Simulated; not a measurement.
**AlSiH2 (sextet): inputs that go wrong**

1 input is run for AlSiH2 (sextet) as typed; the log has to tell whether the result can be used and what must change.

Computed with an electronic-structure code, Gaussian basis. Level: the settings change from run to run.

17 further runs of the same task are left out: 4 that didn't finish, 13 set aside as unsound or not needed. Runs told in other sessions of the task aren't counted.

## (1) The geometry

The geometry is a PBE0/def2-TZVP stationary point (not a proven minimum) of the parent state, kept for this charge and spin.

4 atoms, charge 0, spin multiplicity 6.

Atoms are counted from 1 here; the program's logs count them from 0.

Bond lengths: Si1–Al2 2.409 Å, Al2–H3 1.583 Å, Al2–H4 1.583 Å. Angles: Si1–Al2–H3 117.4°, Si1–Al2–H4 117.4°, H3–Al2–H4 125.2°.

## (2) Attempt 1

The input, in.yaml:

```yaml
crystal:
  periodic: [false, false, false]
  atoms:
    - {symbol: Si, position_ang: [0.000000, 0.000000, 1.249328]}
    - {symbol: Al, position_ang: [0.000000, 0.000000, -1.159384]}
    - {symbol: H, position_ang: [0.000000, 1.405470, -1.888034]}
    - {symbol: H, position_ang: [0.000000, -1.405470, -1.888034]}
basis:
  gaussian: {orbitals: 6-31G, point_charges: [{charge: -1.00, position_ang: [3.247, -0.007, -0.343]}]}
magnetization: {spin_polarized: false, initial_magnetization: 5}
correlation: {method: fic_mrcisd_q, electrons: outside_noble_gas, active_space: {window: {electrons: 7, orbitals: 7}, states: [{multiplicity: 6, weights: [0]}]}}
```

Command:

```sh
dft run in.yaml --threads 1 --pin off --events-out ev --progress --plain --max-ram 2393MiB
```

What it wrote:

```text
Error: set 0 asks for 1 states and needs as many positive weights; it has [0.0]
```

Run time: 0.03 s. Hardware: 1 thread of Arm Neoverse V1, shared host.

Diagnosis: The run was refused. The list of states asked for (weights, spin or count) can't be met. Cure: mend what the message names.

## (3) How the runs ended

```
attempt                level    ended                                                               cause    time
      1  MRCISD+Q(7,7)/6-31G  refused  the list of states asked for (weights, spin or count) can't be met  0.03 s
```

1 refused.
